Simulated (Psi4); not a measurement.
**One shape, several levels: NaSH (SMILES [Na][SH])**

Aim: a comparison of 3 runs (HF/3-21G, HF/def2-SVP, B3LYP/6-31G*) of NaSH. 

The calculation is run with Psi4 1.11.

## (1) The molecule

NaSH has 3 atoms, charge 0, and is taken as a singlet. As SMILES, `[Na][SH]`. Geometry: relaxed at PBE0-D4/def2-TZVP.

Bond lengths: Na1–S2 2.475 Å, S2–H3 1.345 Å. Angles: Na1–S2–H3 93.6°.

## (2) A single-point energy at HF/3-21G (run 1)

hnas.xyz reads:

```xyz
3
HNaS
Na     1.522800    -0.206700     0.802700
S     -0.548100     0.679300    -0.223400
H     -0.985700    -0.537400    -0.592500
```

hnas_ase.py reads:

```python
import numpy as np
from ase.calculators.psi4 import Psi4
from ase.io import read

atoms = read('hnas.xyz')
calc = Psi4(atoms=atoms, method='scf', basis='3-21G', memory='1600MB', num_threads=1, charge=0, multiplicity=1, label='hnas')
calc.psi4.set_options({'puream': True, 'e_convergence': 1e-09, 'd_convergence': 1e-08, 'scf_type': 'pk'})
atoms.calc = calc

print(f'energy: {atoms.get_potential_energy():.6f} eV')
```

Run with:

```sh
python hnas_ase.py
```

hnas.dat:

```text
[...]
  Running in c1 symmetry.
[...]
  Nuclear repulsion =   45.938957895791965
[...]
  Multiplicity = 1
[...]
  Nalpha       = 14
  Nbeta        = 14
[...]
    Number of basis functions: 28
[...]
   @RHF iter   1:  -556.96710031453654   -4.10781e-01   1.06075e-02 DIIS/ADIIS
[...]
   @RHF iter  10:  -557.03939749777192   -5.68434e-13   4.39962e-09 DIIS
[...]
    Orbital Energies [Eh]
    ---------------------
    Doubly Occupied:
       1A    -91.199685     2A    -40.246875     3A     -8.796068
       4A     -6.472027     5A     -6.468922     6A     -6.467562
       7A     -2.801948     8A     -1.520499     9A     -1.519991
      10A     -1.519631    11A     -0.845492    12A     -0.432694
      13A     -0.298178    14A     -0.284062
[...]
  @RHF Final Energy:  -557.03939749777192
   => Energetics <=
    Nuclear Repulsion Energy =             45.9389578957919653
    One-Electron Energy =                -868.2094415963349547
    Two-Electron Energy =                 265.2310862027710527
    Total Energy =                       -557.0393974977719154
[...]
 Multipole Moments:
 ------------------------------------------------------------------------------------
     Multipole            Electronic (a.u.)      Nuclear  (a.u.)        Total (a.u.)
 ------------------------------------------------------------------------------------
 L = 1.  Multiply by 2.5417464519 to convert [e a0] to [Debye]
 Dipole X            :          5.4177189           -2.3710898            3.0466290
 Dipole Y            :         -1.3726116           -0.3009762           -1.6735878
 Dipole Z            :          2.7869270           -1.3175148            1.4694122
 Magnitude           :                                                    3.7738597
[...]
```

On the terminal:

```text
energy: -15157.814076 eV
```

Run time: 1.7 s. Hardware: 1 thread of Intel Xeon Platinum 8488C (Sapphire Rapids), shared host; peak memory 0.19 GiB.

## (3) The energy at HF/def2-SVP (run 2)

job.json reads:

```json
{
 "schema_name": "qcschema_input",
 "schema_version": 1,
 "molecule": {
  "schema_name": "qcschema_molecule",
  "schema_version": 2,
  "symbols": ["Na", "S", "H"],
  "geometry": [2.87767494, -0.39060639, 1.51688316, -1.03575889, 1.28369096, -0.42216482, -1.86270304, -1.01553882, -1.11966273],
  "molecular_charge": 0,
  "molecular_multiplicity": 1,
  "fix_symmetry": "c1",
  "fix_com": true,
  "fix_orientation": true
 },
 "driver": "energy",
 "model": {
  "method": "hf",
  "basis": "def2-SVP"
 },
 "keywords": {
  "puream": true,
  "e_convergence": 1e-09,
  "d_convergence": 1e-08,
  "scf_type": "pk",
  "scf_properties": ["DIPOLE", "QUADRUPOLE", "MULLIKEN_CHARGES"]
 }
}
```

Run with:

```sh
psi4 --qcschema job.json -n 1 --memory 1600MB
```

stdout:

```text
[...]
  Running in c1 symmetry.
[...]
  Nuclear repulsion =   45.938957899091108
[...]
  Multiplicity = 1
[...]
  Nalpha       = 14
  Nbeta        = 14
[...]
    Number of basis functions: 38
[...]
   @RHF iter   1:  -559.75114444214341   -4.23697e-01   7.29315e-03 DIIS/ADIIS
[...]
   @RHF iter  11:  -559.81438758722561   -1.13687e-12   3.24396e-09 DIIS
[...]
    Orbital Energies [Eh]
    ---------------------
    Doubly Occupied:
       1A    -91.801843     2A    -40.490331     3A     -8.835128
       4A     -6.523640     5A     -6.521474     6A     -6.520691
       7A     -2.816576     8A     -1.540467     9A     -1.540002
      10A     -1.538660    11A     -0.825998    12A     -0.432060
      13A     -0.291108    14A     -0.275273
[...]
  @RHF Final Energy:  -559.81438758722561
   => Energetics <=
    Nuclear Repulsion Energy =             45.9389578990911076
    One-Electron Energy =                -871.6001867054965260
    Two-Electron Energy =                 265.8468412191797938
    Total Energy =                       -559.8143875872256103
[...]
 Multipole Moments:
 ------------------------------------------------------------------------------------
     Multipole            Electronic (a.u.)      Nuclear  (a.u.)        Total (a.u.)
 ------------------------------------------------------------------------------------
 L = 1.  Multiply by 2.5417464519 to convert [e a0] to [Debye]
 Dipole X            :        -10.4112743           13.2195791            2.8083047
 Dipole Y            :        -16.6635874           15.2268462           -1.4367412
 Dipole Z            :         -7.4454587            8.8114149            1.3659562
 Magnitude           :                                                    3.4375336
 L = 2.  Multiply by 1.3450342976 to convert [e a0^2] to [Debye ang]
 Quadrupole XX       :       -119.7268152          111.7255499           -8.0012653
 Quadrupole XY       :         31.8236768          -31.7462824            0.0773944
[...]
  Mulliken Charges: (a.u.)
   Center  Symbol    Alpha    Beta     Spin     Total
       1    NA     5.20800  5.20800  0.00000  0.58399
       2     S     8.29898  8.29898  0.00000 -0.59797
       3     H     0.49301  0.49301  0.00000  0.01397
   Total alpha = 14.00000, Total beta = 14.00000, Total charge =  0.00000
[...]
```

The result, in JSON:

```text
{
 "driver": "energy",
 "model": {
  "method": "hf",
  "basis": "def2-SVP"
 },
 "success": true,
 "return_result": -559.8143875872256,
 "properties": {
  "calcinfo_nbasis": 38,
  "calcinfo_nmo": 38,
  "calcinfo_nalpha": 14,
  "calcinfo_nbeta": 14,
  "calcinfo_natom": 3,
  "nuclear_repulsion_energy": 45.93895789909111,
  "return_energy": -559.8143875872256,
  "scf_one_electron_energy": -871.6001867054965,
  "scf_two_electron_energy": 265.8468412191798,
  "scf_dipole_moment": [2.8083047454170185, -1.4367411651661897, 1.3659561883197107],
  "scf_total_energy": -559.8143875872256,
  "scf_iterations": 11
 }
}
```

It took 2 s on 1 thread of Intel Xeon Platinum 8488C (Sapphire Rapids), shared host; peak memory 0.19 GiB.

## (4) Energy and gradient at B3LYP/6-31G(d) (Cartesian functions) (run 3)

input.in reads:

```
memory 1.6 GB

molecule m {
  Na     1.522800    -0.206700     0.802700
  S     -0.548100     0.679300    -0.223400
  H     -0.985700    -0.537400    -0.592500
  symmetry c1
}

set {
  reference rks
  puream false
  e_convergence 1e-09
  d_convergence 1e-08
  scf_type pk
  dft_radial_points 99
  dft_spherical_points 590
}

e, wfn = gradient("b3lyp/6-31G*", return_wfn=True)
oeprop(wfn, "MULLIKEN_CHARGES", "LOWDIN_CHARGES", "WIBERG_LOWDIN_INDICES", title="B3LYP")
```

Run with:

```sh
psi4 input.in input.out -n 1
```

input.out:

```text
[...]
  Running in c1 symmetry.
[...]
  Nuclear repulsion =   45.938957895791965
[...]
  Multiplicity = 1
[...]
  Nalpha       = 14
  Nbeta        = 14
[...]
    Number of basis functions: 40
[...]
   @RKS iter   1:  -560.97676628497447   -1.76688e-01   1.05889e-02 DIIS/ADIIS
[...]
   @RKS iter  10:  -561.11685052577741   -3.47882e-11   4.60974e-09 DIIS
[...]
    Orbital Energies [Eh]
    ---------------------
    Doubly Occupied:
       1A    -88.784377     2A    -38.512635     3A     -7.847847
       4A     -5.812722     5A     -5.806947     6A     -5.804716
       7A     -2.252721     8A     -1.185113     9A     -1.184418
      10A     -1.182771    11A     -0.624985    12A     -0.323075
      13A     -0.201563    14A     -0.181310
[...]
  @RKS Final Energy:  -561.11685052577741
   => Energetics <=
    Nuclear Repulsion Energy =             45.9389578957919653
    One-Electron Energy =                -871.4159524560816408
    Two-Electron Energy =                 297.0397744693001414
    DFT Exchange-Correlation Energy =     -32.6796304347879527
    Empirical Dispersion Energy =           0.0000000000000000
    VV10 Nonlocal Energy =                  0.0000000000000000
    Total Energy =                       -561.1168505257774086
[...]
 Multipole Moments:
 ------------------------------------------------------------------------------------
     Multipole            Electronic (a.u.)      Nuclear  (a.u.)        Total (a.u.)
 ------------------------------------------------------------------------------------
 L = 1.  Multiply by 2.5417464519 to convert [e a0] to [Debye]
 Dipole X            :          5.5264262           -2.7123954            2.8140309
 Dipole Y            :         -1.0414592           -0.3023417           -1.3438009
 Dipole Z            :          0.0000000           -0.0000000            0.0000000
 Magnitude           :                                                    3.1184244
[...]
  -Total Gradient:
     Atom            X                  Y                   Z
    ------   -----------------  -----------------  -----------------
       1       -0.001346290455     0.000368821422    -0.000000000000
       2       -0.001307278376    -0.005530662128    -0.000000000000
       3        0.002651643067     0.005163402735    -0.000000000000
[...]
  Mulliken Charges: (a.u.)
   Center  Symbol    Alpha    Beta     Spin     Total
       1    NA     5.25925  5.25925  0.00000  0.48150
       2     S     8.27181  8.27181  0.00000 -0.54363
       3     H     0.46894  0.46894  0.00000  0.06212
   Total alpha = 14.00000, Total beta = 14.00000, Total charge = -0.00000
  Lowdin Charges: (a.u.)
   Center  Symbol    Alpha    Beta     Spin     Total
       1    NA     5.37006  5.37006  0.00000  0.25988
       2     S     8.18526  8.18526  0.00000 -0.37052
       3     H     0.44468  0.44468  0.00000  0.11064
[...]
```

Wall time 5.7 s (1 thread of Intel Xeon Platinum 8488C (Sapphire Rapids), shared host); peak memory 0.39 GiB.

## (5) All runs side by side

```csv
run,level,task,Cartesian functions,energy (Eh),dipole moment (D),HOMO energy (eV),LUMO energy (eV),wall time
1,HF/3-21G,energy,no,-557.039397,9.59,-7.73,-0.42,1.7 s
2,HF/def2-SVP,energy,no,-559.814388,8.74,-7.49,-0.19,2 s
3,B3LYP/6-31G* (Cartesian functions),gradient,yes,-561.116851,7.93,-4.93,-1.98,5.7 s
```

## (6) What came out

| quantity | value |
| --- | --- |
| run 3: total energy | -561.11685 Eh |
| run 3: dipole moment | 7.93 D |
| run 3: HOMO energy | -4.93 eV |
| run 3: LUMO energy | -1.98 eV |
| run 3: HOMO–LUMO gap | 2.95 eV |
| run 3: largest force on an atom | 0.298 eV/Å |

**Reading.** The dipole moment (its size) runs from 7.93 D (B3LYP/6-31G*) to 9.59 D (HF/3-21G). The two ends differ in method and basis. The HOMO–LUMO gap runs from 2.95 eV (B3LYP/6-31G*) to 7.31 eV (HF/3-21G). All runs together took 9.5 s, the longest 5.7 s.
